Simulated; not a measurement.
The pair A = CH4 (SMILES C) (first 5 atoms), B = CH4 (SMILES C); geometry from B3LYP-D3(BJ)/def2-TZVP.
(charge 0, multiplicity 1):
```xyz
10

C      0.0422    -0.1121     0.0652
H     -0.0644    -1.0933     0.5255
H      0.0789    -0.2194    -1.0181
H     -0.8074     0.5108     0.3411
H      0.9616     0.3540     0.4163
C     -0.0422     0.1121     3.7348
H     -0.2585     1.0755     3.2756
H     -0.7935    -0.6128     3.4249
H      0.9419    -0.2279     3.4157
H     -0.0587     0.2130     4.8192
```

Frozen-core correlation.

Codes used: the program.

Total energies (hartree), monomers frozen at their geometry in the pair:

```json
[
 {"structure": "AB", "PBE/def2-TZVPPD": "-80.9287688", "MP2/aug-cc-pVDZ": "-80.7364960", "CCSD(T)/aug-cc-pVTZ": "-80.8828528"},
 {"structure": "A in the pair's basis", "PBE/def2-TZVPPD": "-40.4643331", "MP2/aug-cc-pVDZ": "-40.3679514", "CCSD(T)/aug-cc-pVTZ": "-40.4410346"},
 {"structure": "B in the pair's basis", "PBE/def2-TZVPPD": "-40.4643329", "MP2/aug-cc-pVDZ": "-40.3679513", "CCSD(T)/aug-cc-pVTZ": "-40.4410346"},
 {"structure": "A", "PBE/def2-TZVPPD": "-40.4643050", "MP2/aug-cc-pVDZ": "-40.3675091", "CCSD(T)/aug-cc-pVTZ": "-40.4409282"},
 {"structure": "B", "PBE/def2-TZVPPD": "-40.4643048", "MP2/aug-cc-pVDZ": "-40.3675088", "CCSD(T)/aug-cc-pVTZ": "-40.4409281"}
]
```

Question: Work out the interaction energy without and with the counterpoise correction, and the superposition error, for each level.

Answer: 
E(AB) − E(A) − E(B), times 627.509 kcal/mol, with the monomers in their own basis and then in the pair's basis:
- PBE/def2-TZVPPD: -0.10 uncorrected, -0.06 corrected; the monomers gain 0.04 kcal/mol from borrowed functions
- MP2/aug-cc-pVDZ: -0.93 uncorrected, -0.37 corrected; the monomers gain 0.56 kcal/mol from borrowed functions
- CCSD(T)/aug-cc-pVTZ: -0.63 uncorrected, -0.49 corrected; the monomers gain 0.13 kcal/mol from borrowed functions
